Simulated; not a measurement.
Input file for the program: R-B3LYP/def2-TZVPPD on CH2F2 (SMILES FCF) with ghost functions, monomers drawn apart or pushed together. Files ending in .json are basis or fitting sets from the Basis Set Exchange.

Input:
```yaml
crystal:
  periodic: [false, false, false]
  atoms:
    - {symbol: F, position_ang: [0.55825648, -1.42578516, 4.54701359]}
    - {symbol: C, position_ang: [-0.18274287, -0.39225799, 5.03611580]}
    - {symbol: F, position_ang: [0.45163129, 0.77435032, 4.73116252]}
    - {symbol: H, position_ang: [-0.23852183, -0.48586486, 6.12185286]}
    - {symbol: H, position_ang: [-1.15705252, -0.39848631, 4.54650067]}
basis:
  gaussian:
    orbitals: def2-TZVPPD.json
    ghost_atoms:
      - {symbol: N, position_ang: [0.35842510, 0.06215926, -0.26468266]}
      - {symbol: N, position_ang: [-0.49305022, -0.03038760, 0.41040955]}
hamiltonian:
  xc: {name: B3LYP}
scf: {lower_state_search: off}
```

The log:

```
WARN dft: RAYON_NUM_THREADS=1 ignored (pool sized by the plan → 1); use --threads N
Functional definition: B3LYP
these checks for a lower state are left out or cut short: stability, starts, cluster_reference, orbital_swaps, neighbouring_geometries, increment
integrals: 0.11 GiB planned
1040 factors; their error is unknown
mean field: 0.98 GiB planned
mean field evaluation 1: about -6504.6818 eV, gradient 3.2e1 eV
mean field evaluation 2: about -6503.9950 eV, gradient 4.1e1 eV
mean field evaluation 4: about -6506.2002 eV, gradient 1.5e0 eV
mean field evaluation 8: about -6506.2039 eV, gradient 4.3e-1 eV
mean field evaluation 16: about -6506.2041 eV, gradient 3.1e-6 eV
mean field -6506.20408920 eV, -239.0985902145 hartree, gradient 3.3e-6 eV, S^2 0.000000; 0 other end points of the search recorded, 0 dependent functions left out
reference -6506.20431896 eV, -239.0985986582 hartree; 13, 13 occupied and 212, 212 virtual orbitals, 1040 factors
Total energy: -6506.20431896 eV, -239.0985986582 hartree
Checks for a lower state left out: stability, starts, cluster_reference, orbital_swaps, neighbouring_geometries, increment
```

Self-consistency was reached.

Cost: around 2.4 core-seconds (rough).
